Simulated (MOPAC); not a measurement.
# PM3 run of C3H3F3 (SMILES F/C=C(/F)CF)

Aim: the vertical ionisation energy of C3H3F3 at PM3, from 2 runs. 

Program for the calculation: MOPAC 23.2.5.

3 further runs of the same task are left out: 1 that didn't finish, 2 set aside as unsound or not needed.

## (1) Starting point

C3H3F3 has 9 atoms, charge 0, and is taken as a singlet. As SMILES, `F/C=C(/F)CF`. The shape was relaxed beforehand at PM3. This is one conformer, not always the lowest.

Bond lengths: F1–C2 1.334 Å, C2–C3 1.352 Å, C3–F4 1.339 Å, C3–C5 1.509 Å, C5–F6 1.356 Å, C2–H7 1.094 Å, C5–H8 1.103 Å, C5–H9 1.103 Å. Some angles: F1–C2–C3 121.0°, C2–C3–F4 119.6°, C2–C3–C5 124.1°, F4–C3–C5 116.3°, C3–C5–F6 112.4°, F1–C2–H7 113.4°, C3–C2–H7 125.6°, C3–C5–H8 110.1°, C3–C5–H9 110.6°, F6–C5–H8 107.3°.

## (2) The harmonic vibrations at PM3

The input, run.mop:

```
PM3 FORCE THERMO SINGLET THREADS=1 AUX(PRECISION=6)
frequencies of C3H3F3
FC=C(F)CF
F     -1.655497 +1    -1.344286 +1     0.268219 +1
C     -0.588645 +1    -1.218404 +1    -0.522806 +1
C      0.226513 +1    -0.144160 +1    -0.427514 +1
F      1.287951 +1    -0.044078 +1    -1.238333 +1
C      0.034783 +1     0.977747 +1     0.563769 +1
F      0.735518 +1     2.089218 +1     0.229394 +1
H     -0.465131 +1    -2.051338 +1    -1.220466 +1
H      0.378413 +1     0.662542 +1     1.563565 +1
H     -1.028469 +1     1.264847 +1     0.625220 +1
```

Launch:

```sh
$ mopac run.mop
```

run.out (excerpt; [...] marks lines left out):

```text
MOPAC v23.2.5
PM3 CALCULATION RESULTS
[...]
           Empirical Formula: C3 H3 F3  =     9 atoms
      MOLECULAR POINT GROUP   :   C1
[...]
 DIPOLE           X         Y         Z       TOTAL
 POINT-CHG.    -0.939    -0.641     0.337     1.186
 HYBRID        -0.123    -0.268     0.086     0.307
 SUM           -1.062    -0.909     0.423     1.460
          GRADIENT NORM =   0.02454
[...]
          ZERO POINT ENERGY      36.242 KCAL/MOL
[...]
 FREQUENCY            18.56         C 5 -- F 6         +29.8% (999.0%)      0.0%
[...]
 FREQUENCY           212.01         C 3 -- C 5         +26.1% (223.4%)      0.0%
[...]
 FREQUENCY          1914.94         C 2 -- C 3         +40.8% ( 94.8%)     91.3%
[...]
 FREQUENCY          2959.16         C 5 -- H 8         +52.9% ( 75.4%)     96.7%
[...]
 FREQUENCY          3001.39         C 5 -- H 9         +53.7% ( 72.6%)     97.8%
[...]
 FREQUENCY          3034.76         C 2 -- H 7         +96.6% ( 99.9%)     99.9%
[...]
   TEMP. (K)   PARTITION FUNCTION   H.O.F.    ENTHALPY  HEAT CAPACITY ENTROPY
                                   KCAL/MOL   CAL/MOLE    CAL/K/MOL  CAL/K/MOL
 298.00  VIB.     0.4055D+02                  1943.1846    13.1887    13.8787
         ROT.     0.1750D+06                   888.2803     2.9808    26.9717
         INT.     0.7098D+07                  2831.4650    16.1695    40.8503
         TRA.     0.9101D+27                  1480.4672     4.9680    39.5957
         TOT.                     -121.155    4311.9321    21.1375    80.4460
 200.00  VIB.     0.1384D+02                   868.5893     8.7263     9.5650
         ROT.     0.9623D+05                   596.1613     2.9808    25.7830
[...]
           FORCE CONSTANT IN CARTESIAN COORDINATES (Millidynes/A)
    ATOM   CHEMICAL       X               Y               Z
   NUMBER   SYMBOL  FORCE CONSTANT  FORCE CONSTANT  FORCE CONSTANT
      1       F       10.419106        0.898266        0.297429
      2       C       14.661584       13.364582        1.899949
      3       C       14.775907       13.254117        2.310114
      4       F       10.599158        1.220200        0.317348
      5       C       10.045868       10.001415        8.390888
      6       F        4.200218        5.743005        1.192900
      7       H        1.277833        4.448472        0.313359
      8       H        0.969952        0.874743        4.314708
      9       H        3.100286        0.707584        2.419520
[...]
 * JOB ENDED NORMALLY *
[...]
```

Run time: 0.08 s. Hardware: 1 thread of Intel Xeon 6975P-C (Granite Rapids), shared host.

## (3) The doublet cation: the energy at PM3

The input, mol.mop:

```
PM3 DOUBLET 1SCF DISP CHARGE=1 AUX(PRECISION=6) THREADS=1


F     -1.655497 +1    -1.344286 +1     0.268219 +1
C     -0.588645 +1    -1.218404 +1    -0.522806 +1
C      0.226513 +1    -0.144160 +1    -0.427514 +1
F      1.287951 +1    -0.044078 +1    -1.238333 +1
C      0.034783 +1     0.977747 +1     0.563769 +1
F      0.735518 +1     2.089218 +1     0.229394 +1
H     -0.465131 +1    -2.051338 +1    -1.220466 +1
H      0.378413 +1     0.662542 +1     1.563565 +1
H     -1.028469 +1     1.264847 +1     0.625220 +1
```

Launch:

```sh
$ mopac mol.mop
```

mol.out (excerpt; [...] marks lines left out):

```text
MOPAC v23.2.5
PM3 CALCULATION RESULTS
[...]
           Empirical Formula: C3 H3 F3  =     9 atoms
      MOLECULAR POINT GROUP   :   C1
[...]
     SCF FIELD WAS ACHIEVED
[...]
                              SUM =        117.25223 KCAL/MOL = FINAL HEAT OF FORMATION
          TOTAL ENERGY            =      -1711.84367 EV
          ELECTRONIC ENERGY       =      -4690.10135 EV
          CORE-CORE REPULSION     =       2978.25768 EV
          COSMO AREA              =        113.33 SQUARE ANGSTROMS
          COSMO VOLUME            =         98.46 CUBIC ANGSTROMS
          IONIZATION POTENTIAL    =         17.785943 EV
          ALPHA SOMO LUMO (EV)    =        -17.786 -7.964
          BETA  SOMO LUMO (EV)    =        -18.690-10.132
          NO. OF ALPHA ELECTRONS  =         18
          NO. OF BETA  ELECTRONS  =         17
          MOLECULAR WEIGHT        =         96.0519         POINT GROUP:  C1
[...]
              NET ATOMIC CHARGES AND DIPOLE CONTRIBUTIONS
  ATOM NO.   TYPE          CHARGE      No. of ELECS.   s-Pop       p-Pop
    1          F           0.017278        6.9827     1.76685     5.21587
    2          C           0.278147        3.7219     1.20437     2.51748
    3          C           0.234707        3.7653     1.23085     2.53444
    4          F           0.030608        6.9694     1.76562     5.20377
    5          C           0.057254        3.9427     1.14731     2.79543
    6          F          -0.071256        7.0713     1.77411     5.29715
    7          H           0.177104        0.8229     0.82290
    8          H           0.144264        0.8557     0.85574
    9          H           0.131894        0.8681     0.86811
 DIPOLE           X         Y         Z       TOTAL
 POINT-CHG.    -1.603    -3.268     0.065     3.640
 HYBRID        -0.086    -0.360    -0.060     0.375
 SUM           -1.689    -3.627     0.005     4.001
[...]
                    (S**2)  =    0.753933
[...]
 * JOB ENDED NORMALLY *
[...]
```

Wall time 0.04 s (1 thread of Intel Xeon 6975P-C (Granite Rapids), shared host).

## (4) Results

Level: PM3.

```
                                          quantity            value
                     run 2, PM3: heat of formation  -121.2 kcal/mol
            run 2, PM3: lowest harmonic wavenumber          19 cm⁻¹
           run 2, PM3: highest harmonic wavenumber        3035 cm⁻¹
                     run 2, PM3: zero-point energy     151.6 kJ/mol
                      doublet cation: total energy     -62.90909 Eh
        doublet cation: HOMO energy (over α and β)        -17.79 eV
                 doublet cation: heat of formation   117.3 kcal/mol
                              doublet cation: ⟨S²⟩            0.754
vertical ionisation energy (to the doublet cation)        10.338 eV
```

In words: Removing an electron at fixed nuclei costs 10.34 eV (997 kJ/mol). All 21 modes (run 2, PM3) are real, though the softest (19 cm⁻¹) is within numerical noise.
